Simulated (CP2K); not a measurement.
**revPBE-D3(BJ)/TZV2P-MOLOPT-PBE-GTH (core potential) run of CH2AlN (SMILES N#[C][AlH2])**

What is the vertical ionisation energy of CH2AlN at revPBE-D3(BJ)/TZV2P-MOLOPT-PBE-GTH (core potential)? 

The results are computed with CP2K 2026.2.

1 further run of the same task is left out (set aside as unsound or not needed).

### Step 1. The system as given

The species is CH2AlN (5 atoms), meant as a singlet with charge 0. SMILES: `N#[C][AlH2]`. The shape is that of a PBE0-D4/def2-TZVP optimisation.

Bond lengths: N1–C2 1.154 Å, C2–Al3 1.938 Å, Al3–H4 1.573 Å, Al3–H5 1.572 Å. Angles: N1–C2–Al3 180.0°, C2–Al3–H4 117.0°, C2–Al3–H5 117.0°, H4–Al3–H5 126.1°.

### Step 2. A single-point energy at revPBE-D3(BJ)/TZV2P-MOLOPT-PBE-GTH (core potential)

molecule.inp reads:

```
&FORCE_EVAL
 METHOD QS
 &DFT
  BASIS_SET_FILE_NAME BASIS_MOLOPT_UZH
  POTENTIAL_FILE_NAME POTENTIAL_UZH
  &QS
   METHOD GPW
   EPS_DEFAULT 1.0E-10
  &END QS
  ! plane-wave cutoff in Ry
  &MGRID
   CUTOFF 400
   REL_CUTOFF 50
   NGRIDS 4
  &END MGRID
  &POISSON
   PERIODIC NONE
   POISSON_SOLVER MULTIPOLE
  &END POISSON
  &SCF
   SCF_GUESS ATOMIC
   EPS_SCF 1.0E-06
   MAX_SCF 80
   ADDED_MOS 10
   &DIAGONALIZATION
    ALGORITHM STANDARD
   &END DIAGONALIZATION
   &MIXING
    METHOD BROYDEN_MIXING
    ALPHA 0.2
    NBUFFER 8
   &END MIXING
  &END SCF
  ! functional
  &XC
   &XC_FUNCTIONAL
    &PBE
     PARAMETRIZATION REVPBE
    &END PBE
   &END XC_FUNCTIONAL
   &VDW_POTENTIAL
    POTENTIAL_TYPE PAIR_POTENTIAL
    &PAIR_POTENTIAL
     TYPE DFTD3(BJ)
     PARAMETER_FILE_NAME dftd3.dat
     REFERENCE_FUNCTIONAL revPBE
     R_CUTOFF 15
    &END PAIR_POTENTIAL
   &END VDW_POTENTIAL
  &END XC
  ! extra output
  &PRINT
   &MOMENTS
    PERIODIC F
    REFERENCE COM
    MAX_MOMENT 1
   &END MOMENTS
   &MO ON
    ENERGIES T
    OCCUPATION_NUMBERS T
    NDIGITS 6
    &EACH
     QS_SCF 0
    &END EACH
    ADD_LAST NUMERIC
   &END MO
   &HIRSHFELD OFF
   &END HIRSHFELD
  &END PRINT
 &END DFT
 &SUBSYS
  ! box in angstrom
  &CELL
   ABC 10 10.2 9.5
   PERIODIC NONE
  &END CELL
  &COORD
   N      1.382300    -1.346000     1.394200
   C      0.714200    -0.698000     0.711800
   Al    -0.407200     0.390000    -0.434600
   H     -1.629700    -0.322900    -1.120200
   H     -0.009700     1.903200    -0.592600
  &END COORD
  &TOPOLOGY
   &CENTER_COORDINATES
   &END CENTER_COORDINATES
  &END TOPOLOGY
  &KIND N
   BASIS_SET TZV2P-MOLOPT-PBE-GTH-q5
   POTENTIAL GTH-PBE-q5
  &END KIND
  &KIND C
   BASIS_SET TZV2P-MOLOPT-PBE-GTH-q4
   POTENTIAL GTH-PBE-q4
  &END KIND
  &KIND Al
   BASIS_SET TZV2P-MOLOPT-PBE-GTH-q3
   POTENTIAL GTH-PBE-q3
  &END KIND
  &KIND H
   BASIS_SET TZV2P-MOLOPT-PBE-GTH-q1
   POTENTIAL GTH-PBE-q1
  &END KIND
 &END SUBSYS
&END FORCE_EVAL

&GLOBAL
 PROJECT molecule
 RUN_TYPE ENERGY
 PRINT_LEVEL MEDIUM
&END GLOBAL
```

Command:

```
$ OMP_NUM_THREADS=1 cp2k.psmp -i molecule.inp -o molecule.out
```

The program printed:

```text
CP2K| version string:                                       CP2K version 2026.2
[...]
 GLOBAL| Method name                                                        CP2K
[...]
 GLOBAL| Run type                                                         ENERGY
[...]
 DFT| Spin restricted Kohn-Sham (RKS) calculation                            RKS
 DFT| Multiplicity                                                             1
[...]
 DFT| Charge                                                                   0
[...]
 FUNCTIONAL| PBE:
[...]
 QS| Method:                                                                 GPW
[...]
 QS| Density cutoff [a.u.]:                                                200.0
[...]
 QS| Relative density cutoff [a.u.]:                                        25.0
[...]
                             - Atoms:                                          5
[...]
                             - Spherical basis functions:                    115
[...]
 Number of electrons:                                                         14
[...]
     1 NoMix/Diag. 0.20E+00    1.0     1.51986186       -18.3804410602 -1.84E+01
[...]
    25 Broy./Diag. 0.20E+00    1.2     0.00000065       -18.8517982011 -1.05E-06
  *** SCF run converged in    25 steps ***
[...]
  Overlap energy of the core charge distribution:               0.00000729453448
  Self energy of the core charge distribution:                -46.63360843744890
  Core Hamiltonian energy:                                     13.37088014605181
  Hartree energy:                                              20.06461372881878
  Exchange-correlation energy:                                 -5.64743139309174
  Dispersion energy:                                           -0.00625953996569
  Total energy:                                               -18.85179820110124
[...]
                     Mulliken Population Analysis
 #  Atom  Element  Kind  Atomic population                           Net charge
       1     N        1          5.534555                             -0.534555
       2     C        2          3.726659                              0.273341
       3     Al       3          2.522249                              0.477751
       4     H        4          1.108573                             -0.108573
       5     H        4          1.107964                             -0.107964
 # Total charge                             14.000000                 -0.000000
[...]
  Dipole moment [Debye]
    X= -0.1895196E+01 Y=  0.1835591E+01 Z= -0.1951766E+01  Total=      3.2818519
 ENERGY| Total FORCE_EVAL ( QS ) energy [hartree]            -18.851798201101243
[...]
```

Wall time 29 s (1 thread of Arm Neoverse V2, shared host); peak memory 1.4 GiB.

### Step 3. The doublet cation

job.inp reads:

```
&GLOBAL
  PROJECT job
  RUN_TYPE ENERGY
  PRINT_LEVEL MEDIUM
&END GLOBAL

&FORCE_EVAL
  METHOD Quickstep
  &DFT
    BASIS_SET_FILE_NAME BASIS_MOLOPT_UZH
    POTENTIAL_FILE_NAME POTENTIAL_UZH
    CHARGE 1
    MULTIPLICITY 2
    SPIN_POLARIZED T
    ! Quickstep
    &QS
      METHOD GPW
      EPS_DEFAULT 1.0E-10
    &END QS
    &MGRID
      CUTOFF 400
      REL_CUTOFF 50
      NGRIDS 4
    &END MGRID
    &POISSON
      PERIODIC NONE
      POISSON_SOLVER MULTIPOLE
    &END POISSON
    ! self-consistent field
    &SCF
      SCF_GUESS ATOMIC
      EPS_SCF 1.0E-06
      MAX_SCF 40
      &OT
        MINIMIZER CG
        PRECONDITIONER FULL_SINGLE_INVERSE
      &END OT
      &OUTER_SCF
        EPS_SCF 1.0E-06
        MAX_SCF 10
      &END OUTER_SCF
    &END SCF
    ! functional
    &XC
      &XC_FUNCTIONAL
        &PBE
          PARAMETRIZATION REVPBE
        &END PBE
      &END XC_FUNCTIONAL
      &VDW_POTENTIAL
        POTENTIAL_TYPE PAIR_POTENTIAL
        &PAIR_POTENTIAL
          TYPE DFTD3(BJ)
          PARAMETER_FILE_NAME dftd3.dat
          REFERENCE_FUNCTIONAL revPBE
          R_CUTOFF 15
        &END PAIR_POTENTIAL
      &END VDW_POTENTIAL
    &END XC
    ! extra output
    &PRINT
      &MOMENTS
        PERIODIC F
        REFERENCE COM
        MAX_MOMENT 1
      &END MOMENTS
      &MO_CUBES
        NLUMO 1
        NHOMO -1
        WRITE_CUBE F
      &END MO_CUBES
      &HIRSHFELD OFF
      &END HIRSHFELD
    &END PRINT
  &END DFT
  &SUBSYS
    ! box in angstrom
    &CELL
      ABC 10 10.2 9.5
      PERIODIC NONE
    &END CELL
    &COORD
      N      1.382300    -1.346000     1.394200
      C      0.714200    -0.698000     0.711800
      Al    -0.407200     0.390000    -0.434600
      H     -1.629700    -0.322900    -1.120200
      H     -0.009700     1.903200    -0.592600
    &END COORD
    &TOPOLOGY
      &CENTER_COORDINATES
      &END CENTER_COORDINATES
    &END TOPOLOGY
    &KIND N
      BASIS_SET TZV2P-MOLOPT-PBE-GTH-q5
      POTENTIAL GTH-PBE-q5
    &END KIND
    &KIND C
      BASIS_SET TZV2P-MOLOPT-PBE-GTH-q4
      POTENTIAL GTH-PBE-q4
    &END KIND
    &KIND Al
      BASIS_SET TZV2P-MOLOPT-PBE-GTH-q3
      POTENTIAL GTH-PBE-q3
    &END KIND
    &KIND H
      BASIS_SET TZV2P-MOLOPT-PBE-GTH-q1
      POTENTIAL GTH-PBE-q1
    &END KIND
  &END SUBSYS
&END FORCE_EVAL
```

Command:

```
$ OMP_NUM_THREADS=1 cp2k.psmp -i job.inp -o job.out
```

The program printed:

```text
CP2K| version string:                                       CP2K version 2026.2
[...]
 GLOBAL| Method name                                                        CP2K
[...]
 GLOBAL| Run type                                                         ENERGY
[...]
 DFT| Spin unrestricted (spin-polarized) Kohn-Sham calculation               UKS
 DFT| Multiplicity                                                             2
[...]
 DFT| Charge                                                                   1
[...]
 FUNCTIONAL| PBE:
[...]
 QS| Method:                                                                 GPW
[...]
 QS| Density cutoff [a.u.]:                                                200.0
[...]
 QS| Relative density cutoff [a.u.]:                                        25.0
[...]
                             - Atoms:                                          5
[...]
                             - Spherical basis functions:                    115
[...]
 Number of electrons:                                                          7
[...]
     1 OT CG       0.80E-01    1.6     0.10660582       -16.3195347579 -1.63E+01
[...]
     1 OT CG       0.80E-01    3.4     0.00000079       -18.4438133175 -4.04E-10
  *** SCF run converged in     1 steps ***
[...]
  Overlap energy of the core charge distribution:               0.00000729453448
  Self energy of the core charge distribution:                -46.63360843744890
  Core Hamiltonian energy:                                     13.10608513589039
  Hartree energy:                                              20.42935065033506
  Exchange-correlation energy:                                 -5.33938842084983
  Dispersion energy:                                           -0.00625953996569
  Total energy:                                               -18.44381331750449
[...]
                     Mulliken Population Analysis
 #  Atom  Element  Kind  Atomic population (alpha,beta) Net charge  Spin moment
       1     N        1         2.829593     2.529130    -0.358724     0.300463
       2     C        2         1.823870     1.748059     0.428071     0.075811
       3     Al       3         1.143997     1.027373     0.828630     0.116624
       4     H        4         0.601625     0.346992     0.051383     0.254633
       5     H        4         0.600915     0.348445     0.050640     0.252469
 # Total charge and spin        7.000000     6.000000     1.000000     1.000000
[...]
  Dipole moment [Debye]
    X= -0.3382724E+01 Y=  0.3256452E+01 Z= -0.3462815E+01  Total=      5.8342424
[...]
 HOMO - LUMO gap [eV] :    0.260023
 ENERGY| Total FORCE_EVAL ( QS ) energy [hartree]            -18.443813317504489
[...]
```

Wall time 3.6 min (1 thread of Arm Neoverse V2, shared host); peak memory 1 GiB.

### Step 4. Summary of results

Level: revPBE-D3(BJ)/TZV2P-MOLOPT-PBE-GTH (core potential).

| quantity | value |
| --- | --- |
| singlet CH2AlN: total energy | -18.85180 Eh |
| singlet CH2AlN: dipole moment | 3.28 D |
| singlet CH2AlN: HOMO energy | -7.92 eV |
| singlet CH2AlN: LUMO energy | -3.21 eV |
| singlet CH2AlN: HOMO–LUMO gap | 4.71 eV |
| singlet CH2AlN: dispersion energy | -16.43 kJ/mol |
| doublet cation: total energy | -18.44381 Eh |
| doublet cation: HOMO energy (highest over α and β) | -14.54 eV |
| doublet cation: LUMO energy (lowest over α and β) | -14.28 eV |
| doublet cation: dispersion energy | -16.43 kJ/mol |
| doublet cation: ⟨S²⟩ | 0.758 |
| vertical ionisation energy (to the doublet cation) | 11.102 eV |

In words: The vertical ionisation energy comes to 11.10 eV (1071 kJ/mol). −ε(HOMO) before ionisation, 7.92 eV, is 3.19 eV below this ionisation energy.
